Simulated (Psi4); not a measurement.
# PBE0/6-31G(d) (spherical functions) run of C4H8O (2-butanone)

What is the energy change on altering one bond length of C4H8O (2-butanone) at PBE0/6-31G* (spherical functions)? 

Program for the calculation: Psi4 1.11.

### Step 1. The molecule

The species is C4H8O (13 atoms), meant as a singlet with charge 0. SMILES: `CCC(C)=O`. The coordinates come from a PBE0-D4/def2-TZVP relaxation. This is one conformer, not always the lowest.

Bond lengths: C1–C2 1.527 Å, C2–C3 1.512 Å, C3–C4 1.505 Å, C3–O5 1.206 Å, C1–H6 1.091 Å, C1–H7 1.092 Å, C1–H8 1.093 Å, C2–H9 1.094 Å, C2–H10 1.092 Å, C4–H11 1.093 Å, C4–H12 1.095 Å, C4–H13 1.088 Å. Some angles: C1–C2–C3 110.3°, C2–C3–C4 116.7°, C2–C3–O5 121.3°, C4–C3–O5 121.9°, C1–C2–H9 109.9°, C1–C2–H10 110.0°, C3–C2–H9 110.1°, C3–C2–H10 107.8°, C2–C1–H6 110.6°, C2–C1–H7 110.5°.

### Step 2. A single-point energy at PBE0/6-31G(d) (spherical functions)

File c4h8o.xyz:

```xyz
13
C4H8O
C     -1.145600     1.128600    -0.438000
C      0.104000     0.866600     0.400200
C      0.917600    -0.253800    -0.206600
C      0.580900    -1.652300     0.236700
O      1.778900    -0.032900    -1.021800
H     -1.729800     1.946300    -0.012200
H     -0.871200     1.401500    -1.458700
H     -1.791800     0.248500    -0.484700
H     -0.181700     0.612400     1.425300
H      0.731300     1.759600     0.423400
H     -0.499800    -1.816400     0.230900
H      0.914800    -1.787200     1.270500
H      1.077500    -2.382200    -0.399800
```

File c4h8o.py:

```python
import psi4

psi4.set_memory('1600 MB')
psi4.set_num_threads(1)
psi4.core.set_output_file('output.dat', False)

with open('c4h8o.xyz') as f:
    atoms = ''.join(f.readlines()[2:])
molecule = psi4.geometry('0 1\n' + atoms + 'symmetry c1\nno_reorient\nno_com')

options = {'basis': '6-31G*', 'puream': True, 'e_convergence': 1e-09, 'd_convergence': 1e-08, 'scf_type': 'pk', 'dft_radial_points': 99, 'dft_spherical_points': 590}
psi4.set_options(options)

E, wfn = psi4.energy("pbe0", molecule=molecule, return_wfn=True)
print('E =', round(E, 9))
```

The run is started by

```console
python c4h8o.py
```

output.dat (excerpt; [...] marks lines left out):

```text
[...]
  Running in c1 symmetry.
[...]
  Nuclear repulsion =  176.998044709955309
[...]
  Multiplicity = 1
[...]
  Nalpha       = 20
  Nbeta        = 20
[...]
    Number of basis functions: 86
[...]
   @RKS iter   1:  -231.87735803158640   -3.96209e-01   9.18295e-03 DIIS/ADIIS
[...]
   @RKS iter  12:  -232.18648840064151   -1.10845e-12   6.31868e-09 DIIS
[...]
    Orbital Energies [Eh]
    ---------------------
    Doubly Occupied:
       1A    -19.203383     2A    -10.312992     3A    -10.230403
       4A    -10.226619     5A    -10.224775     6A     -1.066462
       7A     -0.814445     8A     -0.756404     9A     -0.663648
      10A     -0.543294    11A     -0.485306    12A     -0.477448
      13A     -0.458263    14A     -0.426950    15A     -0.416858
      16A     -0.397778    17A     -0.380131    18A     -0.362097
      19A     -0.351186    20A     -0.250089
[...]
  @RKS Final Energy:  -232.18648840064151
   => Energetics <=
    Nuclear Repulsion Energy =            176.9980447099553089
    One-Electron Energy =                -664.3599125951145652
    Two-Electron Energy =                 280.2580765837731747
    DFT Exchange-Correlation Energy =     -25.0826970992554088
    Empirical Dispersion Energy =           0.0000000000000000
    VV10 Nonlocal Energy =                  0.0000000000000000
    Total Energy =                       -232.1864884006414798
[...]
 Multipole Moments:
 ------------------------------------------------------------------------------------
     Multipole            Electronic (a.u.)      Nuclear  (a.u.)        Total (a.u.)
 ------------------------------------------------------------------------------------
 L = 1.  Multiply by 2.5417464519 to convert [e a0] to [Debye]
 Dipole X            :        -28.4543641           27.6313864           -0.8229777
 Dipole Y            :         -0.6274592            0.4798015           -0.1476577
 Dipole Z            :         14.3595170          -13.6549720            0.7045450
 Magnitude           :                                                    1.0933795
[...]
```

The script printed:

```text
E = -232.186488401
```

Wall time 28 s (1 thread of Intel Xeon Platinum 8488C (Sapphire Rapids), shared host); peak memory 0.87 GiB.

### Step 3. The distorted shape: energy and gradient at PBE0/6-31G(d) (spherical functions)

File input.in:

```
memory 1.6 GB

molecule {
  C     -1.520461     1.207196    -0.689447
  C      0.104000     0.866600     0.400200
  C      0.917600    -0.253800    -0.206600
  C      0.580900    -1.652300     0.236700
  O      1.778900    -0.032900    -1.021800
  H     -2.104661     2.024896    -0.263647
  H     -1.246061     1.480096    -1.710147
  H     -2.166661     0.327096    -0.736147
  H     -0.181700     0.612400     1.425300
  H      0.731300     1.759600     0.423400
  H     -0.499800    -1.816400     0.230900
  H      0.914800    -1.787200     1.270500
  H      1.077500    -2.382200    -0.399800
  symmetry c1
  no_reorient
  no_com
}

set reference rks
set puream true
set e_convergence 1e-09
set d_convergence 1e-08
set scf_type pk
set dft_radial_points 99
set dft_spherical_points 590

result, w = gradient("pbe0/6-31G*", return_wfn=True)
oeprop(w, "DIPOLE", "MULLIKEN_CHARGES", "LOWDIN_CHARGES", title="PBE0")
print_variables()
```

The run is started by

```console
psi4 input.in input.out -n 1
```

input.out (excerpt; [...] marks lines left out):

```text
[...]
  Running in c1 symmetry.
[...]
  Nuclear repulsion =  169.255224150216549
[...]
  Multiplicity = 1
[...]
  Nalpha       = 20
  Nbeta        = 20
[...]
    Number of basis functions: 86
[...]
   @RKS iter   1:  -231.86506287795066   -7.59081e-01   8.55573e-03 DIIS/ADIIS
[...]
   @RKS iter  12:  -232.13246247915617   -1.59162e-12   8.41737e-09 DIIS
[...]
    Orbital Energies [Eh]
    ---------------------
    Doubly Occupied:
       1A    -19.200824     2A    -10.312855     3A    -10.254830
       4A    -10.254142     5A    -10.222611     6A     -1.063922
       7A     -0.784639     8A     -0.730717     9A     -0.686808
      10A     -0.536121    11A     -0.470463    12A     -0.462840
      13A     -0.452402    14A     -0.419047    15A     -0.413840
      16A     -0.394934    17A     -0.381824    18A     -0.372132
      19A     -0.320748    20A     -0.249638
[...]
  @RKS Final Energy:  -232.13246247915617
   => Energetics <=
    Nuclear Repulsion Energy =            169.2552241502165487
    One-Electron Energy =                -648.9620461443507793
    Two-Electron Energy =                 272.5542059948347742
    DFT Exchange-Correlation Energy =     -24.9798464798567501
    Empirical Dispersion Energy =           0.0000000000000000
    VV10 Nonlocal Energy =                  0.0000000000000000
    Total Energy =                       -232.1324624791561746
[...]
  -Total Gradient:
     Atom            X                  Y                   Z
    ------   -----------------  -----------------  -----------------
       1       -0.046208229296     0.010182083926    -0.031544037648
       2        0.045783529563    -0.006668444312     0.032936395103
       3        0.018336108751    -0.002711475282     0.001624041106
       4        0.000731559717     0.000451555011    -0.002454310222
       5       -0.011388500908    -0.002798223153     0.007734334315
       6       -0.007314033270    -0.001209443747    -0.007925506697
       7       -0.010594537901     0.001262999375    -0.002956260002
       8       -0.007333203840     0.005125759084    -0.006009223980
       9        0.010521023044    -0.001763680008     0.002844794350
      10        0.007447929353    -0.005111294187     0.006438117436
      11        0.001900513580     0.000355298981     0.000223291778
      12       -0.000581489050     0.001580356607    -0.002002670154
[...]
```

Run time: 33 s. Hardware: 1 thread of Intel Xeon Platinum 8488C (Sapphire Rapids), shared host; peak memory 1.1 GiB.

### Step 4. What came out

Level: PBE0/6-31G* (spherical functions).

| quantity | value |
| --- | --- |
| first shape: total energy | -232.18649 Eh |
| first shape: dipole moment | 2.78 D |
| first shape: HOMO energy | -6.81 eV |
| first shape: LUMO energy | 0.02 eV |
| first shape: HOMO–LUMO gap | 6.82 eV |
| distorted shape: total energy | -232.13246 Eh |
| distorted shape: dipole moment | 2.87 D |
| distorted shape: HOMO energy | -6.79 eV |
| distorted shape: LUMO energy | -0.49 eV |
| distorted shape: HOMO–LUMO gap | 6.31 eV |
| distorted shape: largest force on an atom | 2.924 eV/Å |
| energy change with the C1–C2 bond stretched from 1.527 to 1.985 Å | 1.470 eV |

**Reading.** With the C1–C2 bond stretched from 1.527 to 1.985 Å the energy rises by 1.47 eV (34 kcal/mol). The first shape isn't relaxed at this level, so the change isn't measured from a minimum. Mulliken charges (distorted shape) run from -0.63 on C4 to +0.44 on C3.
